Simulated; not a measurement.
bcc W was calculated with LC-ωPBE (plane waves, PAW).

Input file:

Input:
```yaml
crystal:
  lattice:
    - [-1.5763671534, 1.5763671534, 1.5763671534]
    - [1.5763671534, -1.5763671534, 1.5763671534]
    - [1.5763671534, 1.5763671534, -1.5763671534]
  atoms:
    - { symbol: W, position: [0.0, 0.0, 0.0] }
basis:
  ecutwfc: 460
  ecutrho_ratio: 4
  xc_grid: 2
kpoints:
  mp_grid: { grid: [14, 14, 14] }
hamiltonian:
  xc: lc_wpbe
  dispersion: none
  pseudopotentials: { kind: paw }
scf:
  occupations: { method: fermi_dirac, width: 0.05 }
  convergence: { dr2_threshold: 0.0000000001 }
output:
  forces: false
  stress: true
  eigenvalues: true
```

From the output:

```
WARN output.stress: scf.exx.energy_threshold = 1e-6 eV is looser than the 1e-8 eV advised for a stress under a hybrid functional (1e-8 eV for each atom of the …
Crystal: 1 atoms, lattice volume = 15.669 Å³
Basis set: ecut = 460 eV, 369 PW (Γ), exchange–correlation on 40×40×40 points (8 copies of the dense FFT grid, shifted against one another)
Bands: 11, of which v1, the nominal top of the filled ones, is band 7 counted from 1 (6 counted from 0)
Symmetry: 48 space group operations
Space group: Im-3m (ITA 229), of the structure as read, at distance tolerance 2.5e-5 Å
k-points: 104 of 2744
SCF iter   1: F=—  HF=-10384.805875 eV  |F-HF|=—  |Δ(HF+E_count)|=         —  Δρ=1.77e-3  dr2=1.53e-4
SCF iter   2: F=—  HF=-10384.806028 eV  |F-HF|=—  |Δ(HF+E_count)|=   1.53e-4  Δρ=8.64e-4  dr2=3.30e-5
  ...
SCF 1 converged in 6 iterations: F = -10384.806058 eV  dr2 = 5.36e-11
Crystal: 1 atoms, lattice volume = 15.669 Å³
Initial density: handed on by an earlier stage of this run
Functional: x = pbe(κ = 0.804, μ = 0.2195149727645171) + 1 (exact − pbe) at long range (ω = 0.7558904498503081 Å⁻¹), c = pbe(β = 0.06672455060314922)
SCF 2 converged in 7 iterations: F = -10374.663631 eV  dr2 = 2.98e-12
Crystal: 1 atoms, lattice volume = 15.669 Å³
SCF 3 converged in 6 iterations: F = -10374.762852 eV  dr2 = 2.45e-11
Crystal: 1 atoms, lattice volume = 15.669 Å³
SCF 4 converged in 4 iterations: F = -10374.776629 eV  dr2 = 7.09e-11
Crystal: 1 atoms, lattice volume = 15.669 Å³
SCF 5 converged in 5 iterations: F = -10374.778833 eV  dr2 = 1.28e-13
Crystal: 1 atoms, lattice volume = 15.669 Å³
Crystal: 1 atoms, lattice volume = 15.669 Å³
Crystal: 1 atoms, lattice volume = 15.669 Å³
SCF iter   9: F=—  HF=-10374.785032 eV  |F-HF|=—  |Δ(HF+E_count)|=   3.25e-8  Δρ=3.49e-6  dr2=4.04e-9
SCF iter  10: F=-10374.785032 eV  HF=-10374.785032 eV  |F-HF|=9.09e-12  |Δ(HF+E_count)|=   1.04e-8  Δρ=1.77e-7  dr2=5.78e-12
SCF 8 converged in 10 iterations: F = -10374.785032 eV  dr2 = 5.78e-12
WARN: exact exchange: the loop's filled levels moved by up to 108.36 meV over the last exchange cycle, and those of this SCF, which the run reports only where …
Free energy (F): -10374.785032 eV
Internal energy: -10374.784395 eV  (E = F + TS)
E sigma→0 (E₀):  -10374.784714 eV
Fermi energy:    22.681268 eV
--- Stress (GPa, compression-positive) ---
       -1.627542       0.000000      -0.000000
        0.000000      -1.627542      -0.000000
        0.000000      -0.000000      -1.627542
  P = ⅓ Tr σ = -1.6275 GPa (-16.275 kbar)
```

The PAW data were made under PBE. LC-ωPBE keeps full, unscreened exact exchange at long range, which is unsuited to metals such as W.

Note: the run warned that the count of filled bands differs between k points.

Computing time: very roughly 3 core-minutes.

The program is a first-principles code.
